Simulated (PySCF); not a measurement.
Method: PySCF 2.14.0 with PBE-D3(BJ)/def2-TZVP // PBE0-D3(BJ)/def2-TZVP. Isolated molecules, 0 K electronic values unless said otherwise. One relaxed conformer stands for a flexible species; it need not be the lowest. 

Reference species (SMILES): `C=CCC` (C–C–C–C torsion 120°) (neutral, multiplicity 1).

```json
{
 "LUMO": "-0.65 eV",
 "HOMO–LUMO gap": "5.60 eV"
}
```

Changed species: `C(/C)=C/C`.

**Question.** Predict the effect on the LUMO and HOMO–LUMO gap.

**Answer.** the LUMO rises by 0.40 eV, to -0.25 eV; the HOMO–LUMO gap falls by 0.07 eV, to 5.53 eV.
